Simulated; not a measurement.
# Molecular dynamics of AlH4

The input (input.yaml):

```yaml
crystal:
  periodic: [false, false, false]
  atoms:
    - { symbol: Al, position_ang: [-0.000795, -4.1e-05, -0.045111] }
    - { symbol: H, position_ang: [-0.003017, 0.000183, 1.574447] }
    - { symbol: H, position_ang: [1.378802, -2.1e-05, -0.827769] }
    - { symbol: H, position_ang: [-1.378136, -2.1e-05, -0.831466] }
    - { symbol: H, position_ang: [0.003146, -0.0001, 3.149899] }
magnetization:
  spin_polarized: true
  initial_magnetization: 1
basis:
  gaussian: { orbitals: def2-TZVP }
hamiltonian:
  xc: pbe0
  dispersion: d4
md:
  timestep: 0.5
  n_steps: 200
  ensemble: nve
  temperature: 300.0
  initial_velocities: maxwell_boltzmann
  seed: 2958
```

Run as:

```bash
$ dft run input.yaml --threads 2 --pin off --max-ram 3072MiB --backend cpu --events-out ev --progress --plain --runs-dir out
```

It starts at the highest image of a converged band, a first-order saddle point between two minima.

Output, in part (one step line in 4, the closing report, with atoms numbered from 0):

```
md step     0: t =     0.00 fs  T =   300.0 K  F+E_penalty+E_count = -6655.33408980 eV  E_kin = 0.116334 eV  conserved = -6655.21775580 eV  (24 SCF iters)
md step     4: t =     2.00 fs  T =   255.2 K  F+E_penalty+E_count = -6655.31660977 eV  E_kin = 0.098957 eV  conserved = -6655.21765259 eV  (25 SCF iters)
md step     8: t =     4.00 fs  T =   182.2 K  F+E_penalty+E_count = -6655.28817490 eV  E_kin = 0.070671 eV  conserved = -6655.21750430 eV  (23 SCF iters)
md step    12: t =     6.00 fs  T =   159.4 K  F+E_penalty+E_count = -6655.27942964 eV  E_kin = 0.061829 eV  conserved = -6655.21760050 eV  (23 SCF iters)
md step    16: t =     8.00 fs  T =   141.4 K  F+E_penalty+E_count = -6655.27249521 eV  E_kin = 0.054818 eV  conserved = -6655.21767689 eV  (23 SCF iters)
md step    20: t =    10.00 fs  T =    84.5 K  F+E_penalty+E_count = -6655.25033579 eV  E_kin = 0.032761 eV  conserved = -6655.21757518 eV  (25 SCF iters)
md step    24: t =    12.00 fs  T =    41.7 K  F+E_penalty+E_count = -6655.23364342 eV  E_kin = 0.016170 eV  conserved = -6655.21747319 eV  (22 SCF iters)
md step    28: t =    14.00 fs  T =    72.2 K  F+E_penalty+E_count = -6655.24549237 eV  E_kin = 0.027992 eV  conserved = -6655.21750027 eV  (22 SCF iters)
md step    32: t =    16.00 fs  T =   159.3 K  F+E_penalty+E_count = -6655.27940880 eV  E_kin = 0.061774 eV  conserved = -6655.21763477 eV  (23 SCF iters)
md step    36: t =    18.00 fs  T =   225.8 K  F+E_penalty+E_count = -6655.30525822 eV  E_kin = 0.087556 eV  conserved = -6655.21770184 eV  (25 SCF iters)
md step    40: t =    20.00 fs  T =   238.6 K  F+E_penalty+E_count = -6655.31011161 eV  E_kin = 0.092533 eV  conserved = -6655.21757905 eV  (23 SCF iters)
md step    44: t =    22.00 fs  T =   262.0 K  F+E_penalty+E_count = -6655.31914934 eV  E_kin = 0.101604 eV  conserved = -6655.21754564 eV  (24 SCF iters)
md step    48: t =    24.00 fs  T =   311.0 K  F+E_penalty+E_count = -6655.33830113 eV  E_kin = 0.120598 eV  conserved = -6655.21770305 eV  (25 SCF iters)
md step    52: t =    26.00 fs  T =   304.0 K  F+E_penalty+E_count = -6655.33560577 eV  E_kin = 0.117890 eV  conserved = -6655.21771590 eV  (24 SCF iters)
md step    56: t =    28.00 fs  T =   229.8 K  F+E_penalty+E_count = -6655.30670748 eV  E_kin = 0.089128 eV  conserved = -6655.21757903 eV  (22 SCF iters)
md step    60: t =    30.00 fs  T =   165.0 K  F+E_penalty+E_count = -6655.28148719 eV  E_kin = 0.063993 eV  conserved = -6655.21749457 eV  (23 SCF iters)
md step    64: t =    32.00 fs  T =   160.3 K  F+E_penalty+E_count = -6655.27969935 eV  E_kin = 0.062150 eV  conserved = -6655.21754889 eV  (25 SCF iters)
md step    68: t =    34.00 fs  T =   184.6 K  F+E_penalty+E_count = -6655.28923608 eV  E_kin = 0.071573 eV  conserved = -6655.21766299 eV  (23 SCF iters)
md step    72: t =    36.00 fs  T =   178.0 K  F+E_penalty+E_count = -6655.28666850 eV  E_kin = 0.069041 eV  conserved = -6655.21762758 eV  (22 SCF iters)
md step    76: t =    38.00 fs  T =   167.3 K  F+E_penalty+E_count = -6655.28233017 eV  E_kin = 0.064861 eV  conserved = -6655.21746958 eV  (21 SCF iters)
md step    80: t =    40.00 fs  T =   233.2 K  F+E_penalty+E_count = -6655.30800362 eV  E_kin = 0.090449 eV  conserved = -6655.21755434 eV  (22 SCF iters)
md step    84: t =    42.00 fs  T =   330.5 K  F+E_penalty+E_count = -6655.34588377 eV  E_kin = 0.128152 eV  conserved = -6655.21773167 eV  (24 SCF iters)
md step    88: t =    44.00 fs  T =   359.8 K  F+E_penalty+E_count = -6655.35720240 eV  E_kin = 0.139509 eV  conserved = -6655.21769313 eV  (25 SCF iters)
md step    92: t =    46.00 fs  T =   334.3 K  F+E_penalty+E_count = -6655.34720184 eV  E_kin = 0.129631 eV  conserved = -6655.21757114 eV  (22 SCF iters)
md step    96: t =    48.00 fs  T =   322.9 K  F+E_penalty+E_count = -6655.34274972 eV  E_kin = 0.125204 eV  conserved = -6655.21754552 eV  (22 SCF iters)
md step   100: t =    50.00 fs  T =   340.9 K  F+E_penalty+E_count = -6655.34983439 eV  E_kin = 0.132194 eV  conserved = -6655.21764078 eV  (21 SCF iters)
md step   104: t =    52.00 fs  T =   333.5 K  F+E_penalty+E_count = -6655.34704143 eV  E_kin = 0.129319 eV  conserved = -6655.21772248 eV  (25 SCF iters)
md step   108: t =    54.00 fs  T =   261.2 K  F+E_penalty+E_count = -6655.31887419 eV  E_kin = 0.101273 eV  conserved = -6655.21760144 eV  (22 SCF iters)
md step   112: t =    56.00 fs  T =   195.8 K  F+E_penalty+E_count = -6655.29337577 eV  E_kin = 0.075925 eV  conserved = -6655.21745113 eV  (23 SCF iters)
md step   116: t =    58.00 fs  T =   216.0 K  F+E_penalty+E_count = -6655.30134043 eV  E_kin = 0.083765 eV  conserved = -6655.21757533 eV  (21 SCF iters)
md step   120: t =    60.00 fs  T =   259.1 K  F+E_penalty+E_count = -6655.31816026 eV  E_kin = 0.100471 eV  conserved = -6655.21768900 eV  (21 SCF iters)
md step   124: t =    62.00 fs  T =   258.5 K  F+E_penalty+E_count = -6655.31785173 eV  E_kin = 0.100243 eV  conserved = -6655.21760898 eV  (22 SCF iters)
md step   128: t =    64.00 fs  T =   252.9 K  F+E_penalty+E_count = -6655.31559190 eV  E_kin = 0.098077 eV  conserved = -6655.21751537 eV  (22 SCF iters)
md step   132: t =    66.00 fs  T =   295.7 K  F+E_penalty+E_count = -6655.33222578 eV  E_kin = 0.114680 eV  conserved = -6655.21754557 eV  (21 SCF iters)
md step   136: t =    68.00 fs  T =   368.0 K  F+E_penalty+E_count = -6655.36038074 eV  E_kin = 0.142700 eV  conserved = -6655.21768122 eV  (24 SCF iters)
md step   140: t =    70.00 fs  T =   391.7 K  F+E_penalty+E_count = -6655.36964826 eV  E_kin = 0.151907 eV  conserved = -6655.21774119 eV  (22 SCF iters)
md step   144: t =    72.00 fs  T =   339.9 K  F+E_penalty+E_count = -6655.34938765 eV  E_kin = 0.131803 eV  conserved = -6655.21758458 eV  (21 SCF iters)
md step   148: t =    74.00 fs  T =   298.2 K  F+E_penalty+E_count = -6655.33316389 eV  E_kin = 0.115655 eV  conserved = -6655.21750864 eV  (23 SCF iters)
md step   152: t =    76.00 fs  T =   306.7 K  F+E_penalty+E_count = -6655.33660862 eV  E_kin = 0.118950 eV  conserved = -6655.21765885 eV  (23 SCF iters)
md step   156: t =    78.00 fs  T =   289.1 K  F+E_penalty+E_count = -6655.32979115 eV  E_kin = 0.112110 eV  conserved = -6655.21768082 eV  (22 SCF iters)
md step   160: t =    80.00 fs  T =   227.8 K  F+E_penalty+E_count = -6655.30589082 eV  E_kin = 0.088339 eV  conserved = -6655.21755171 eV  (22 SCF iters)
md step   164: t =    82.00 fs  T =   192.8 K  F+E_penalty+E_count = -6655.29226275 eV  E_kin = 0.074783 eV  conserved = -6655.21748018 eV  (26 SCF iters)
md step   168: t =    84.00 fs  T =   226.2 K  F+E_penalty+E_count = -6655.30527086 eV  E_kin = 0.087719 eV  conserved = -6655.21755186 eV  (22 SCF iters)
md step   172: t =    86.00 fs  T =   285.7 K  F+E_penalty+E_count = -6655.32847446 eV  E_kin = 0.110792 eV  conserved = -6655.21768288 eV  (23 SCF iters)
md step   176: t =    88.00 fs  T =   299.8 K  F+E_penalty+E_count = -6655.33393837 eV  E_kin = 0.116273 eV  conserved = -6655.21766555 eV  (22 SCF iters)
md step   180: t =    90.00 fs  T =   283.5 K  F+E_penalty+E_count = -6655.32743212 eV  E_kin = 0.109920 eV  conserved = -6655.21751260 eV  (24 SCF iters)
md step   184: t =    92.00 fs  T =   315.0 K  F+E_penalty+E_count = -6655.33973852 eV  E_kin = 0.122166 eV  conserved = -6655.21757211 eV  (24 SCF iters)
md step   188: t =    94.00 fs  T =   363.7 K  F+E_penalty+E_count = -6655.35876190 eV  E_kin = 0.141036 eV  conserved = -6655.21772548 eV  (26 SCF iters)
md step   192: t =    96.00 fs  T =   346.1 K  F+E_penalty+E_count = -6655.35187586 eV  E_kin = 0.134199 eV  conserved = -6655.21767721 eV  (26 SCF iters)
md step   196: t =    98.00 fs  T =   283.2 K  F+E_penalty+E_count = -6655.32737055 eV  E_kin = 0.109824 eV  conserved = -6655.21754636 eV  (22 SCF iters)
md step   200: t =   100.00 fs  T =   250.1 K  F+E_penalty+E_count = -6655.31449877 eV  E_kin = 0.096987 eV  conserved = -6655.21751134 eV  (26 SCF iters)
Total energy: -6655.31453659 eV, -244.5782980855 hartree
Atom 0 at    -0.037086     0.026667    -0.117391 Å, force     0.877756    -0.623611    -0.157795 eV/Å
Atom 1 at    -0.579303     0.459472     1.310823 Å, force     0.009454     0.111398    -0.105692 eV/Å
Atom 2 at     1.559581    -0.322118    -0.379415 Å, force    -0.690830     0.339210     0.246448 eV/Å
Atom 3 at    -0.965736    -0.361598    -1.337639 Å, force    -0.195659     0.172566     0.019999 eV/Å
Atom 4 at     0.957677    -0.490625     5.406094 Å, force    -0.000720     0.000438    -0.002961 eV/Å
Dipole moment:    -0.050894     0.098786     0.023819 e Å
```

The run went to its last step. The conserved energy stayed within 0.061 meV per atom of its start (net change 0.049 meV per atom), so the integration is sound. A run of 0.1 ps of so small a system gives no equilibrium averages.

Between its relaxed ends the band would form H2–H5 and break Al1–H2. These pairs go: H2–H5 1.58 → 4.48 Å, Al1–H2 1.62 → 1.59 Å. In the last frame they stand as before the step (other bonds may differ from the relaxed reactants and products). It ends as AlH3 + H. Pairs count as bonded within 1.25 times the sum of covalent radii (0.12 Å more for H–H).

Last frame:

```xyz
5
Properties=species:S:1:pos:R:3
Al -0.037 0.027 -0.117
H -0.579 0.460 1.311
H 1.560 -0.322 -0.379
H -0.966 -0.362 -1.338
H 0.958 -0.491 5.406
```

Time of the run: 2.2 min on 2 threads of Arm Neoverse V2, with other jobs on the host, peak memory 0.1 GiB.
